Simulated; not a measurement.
Species: CH$_{4}$BO$_{2}$, charge 0, multiplicity 2. It need not be the lowest isomer of its formula. SMILES: OB([CH2])O
Coordinates optimised at B3LYP-D3(BJ)/def2-TZVP:
```
B
O 1 1.3688
H 2 0.9639 1 112.33
O 1 1.3778 2 117.52 3 0.00
H 4 0.9606 1 114.14 2 -180.00
C 1 1.5394 2 118.83 3 180.00
H 6 1.0832 1 121.67 2 0.00
H 6 1.0846 7 114.82 1 180.00
```
Charge 0, spin multiplicity 2.


Wanted: enthalpy of formation at 298 K (from the atomisation energy, B3LYP-D3(BJ)/def2-TZVP harmonic zero-point and thermal terms from the program, and the atoms' enthalpies of formation in the G2/97 table, which holds older values for B and Si; no spin-orbit terms, and no core term in the frozen-core levels), in kJ/mol. Cores are frozen in the correlated levels unless marked. UHF or UKS for open shells. Spin-orbit coupling is left out. No relativistic terms. The coupled-cluster limit lacks core correlation, which all-electron functionals hold. CBS(X,Y): correlation extrapolated as X^-3; Hartree-Fock from the larger set.

```json
[
 {"level": "HF/aug-cc-pVQZ", "program": "unnamed code", "enthalpy of formation at 298 K (kJ/mol)": "328.7"},
 {"level": "B3LYP-D4/def2-TZVPD", "program": "unnamed code + dftd4", "enthalpy of formation at 298 K (kJ/mol)": "-511.3"},
 {"level": "PBE0/6-31G*", "program": "unnamed code", "enthalpy of formation at 298 K (kJ/mol)": "-479.2"},
 {"level": "LC-wPBE/def2-TZVPD", "program": "unnamed code", "enthalpy of formation at 298 K (kJ/mol)": "-517.2"},
 {"level": "B2GP-PLYP-D3(BJ)/def2-TZVPD", "program": "unnamed code + dftd3", "enthalpy of formation at 298 K (kJ/mol)": "-477.6"},
 {"level": "MP2/aug-cc-pVTZ", "program": "unnamed code", "enthalpy of formation at 298 K (kJ/mol)": "-526.9"},
 {"level": "SCS-MP2/6-31G", "program": "unnamed code", "enthalpy of formation at 298 K (kJ/mol)": "4.4"}
]
```

Question: Predict the CCSD(T)/CBS(aug-cc-pVTZ,aug-cc-pVQZ) result.

Answer: -510.5 kJ/mol, so SCS-MP2/6-31G differs from it by 514.9 kJ/mol.
